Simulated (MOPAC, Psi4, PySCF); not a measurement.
Interaction energy of CH4 ··· C2H4 (SMILES C and C=C). Monomers: optimised at B3LYP-D3(BJ) (def2-TZVP), held rigid. Orientation: lowest of the rigid-body minima from ten starts at GFN2-xTB. The monomers approach along the line of their centres of mass (distance R); nothing else relaxes.

RKS-B3LYP/6-311+G** = PySCF with restricted B3LYP/6-311+G**, spherical d, no counterpoise correction; PM7, restricted, heats of formation (MOPAC); RKS-B3LYP/6-31G* = PySCF with restricted B3LYP/6-31G*, spherical d, no counterpoise correction; SAPT0/jun-cc-pVDZ, frozen core (Psi4).

Interaction energies in kcal/mol; the last columns give the difference from SAPT0:

| R / Å | RKS-B3LYP/6-311+G** | PM7 | RKS-B3LYP/6-31G* | SAPT0/jun-cc-pVDZ | RKS-B3LYP/6-311+G** − SAPT0/jun-cc-pVDZ | PM7 − SAPT0/jun-cc-pVDZ | RKS-B3LYP/6-31G* − SAPT0/jun-cc-pVDZ |
|---|---|---|---|---|---|---|---|
| 3.28 | 5.09 | 0.63 | 4.14 | 4.47 | 0.62 | -3.84 | -0.33 |
| 3.46 | 2.78 | -0.54 | 1.85 | 2.26 | 0.52 | -2.80 | -0.41 |
| 3.72 | 1.10 | -0.90 | 0.23 | 0.63 | 0.47 | -1.53 | -0.39 |
| 3.88 | 0.60 | -0.86 | -0.21 | 0.15 | 0.45 | -1.01 | -0.36 |
| 4.09 | 0.26 | -0.75 | -0.48 | -0.15 | 0.41 | -0.60 | -0.32 |
| 4.25 | 0.13 | -0.66 | -0.53 | -0.24 | 0.38 | -0.42 | -0.29 |
| 4.54 | 0.04 | -0.53 | -0.48 | -0.27 | 0.31 | -0.26 | -0.21 |
| 4.89 | 0.02 | -0.40 | -0.30 | -0.22 | 0.24 | -0.19 | -0.08 |
| 5.38 | 0.00 | -0.27 | -0.11 | -0.14 | 0.14 | -0.13 | 0.03 |
| 6.07 | 0.00 | -0.12 | -0.02 | -0.07 | 0.07 | -0.05 | 0.05 |
| 7.11 | 0.00 | -0.04 | -0.01 | -0.03 | 0.02 | -0.02 | 0.02 |
| 8.40 | 0.00 | -0.02 | 0.00 | -0.01 | 0.01 | -0.01 | 0.01 |

RKS-B3LYP/6-311+G** is furthest from SAPT0/jun-cc-pVDZ at 3.28 (0.62 kcal/mol, above); its mean absolute difference over the points is 0.30 kcal/mol.

PM7 is furthest from SAPT0/jun-cc-pVDZ at 3.28 (-3.84 kcal/mol, below); its mean absolute difference over the points is 0.90 kcal/mol.

RKS-B3LYP/6-31G* is furthest from SAPT0/jun-cc-pVDZ at 3.46 (-0.41 kcal/mol, below); its mean absolute difference over the points is 0.21 kcal/mol.
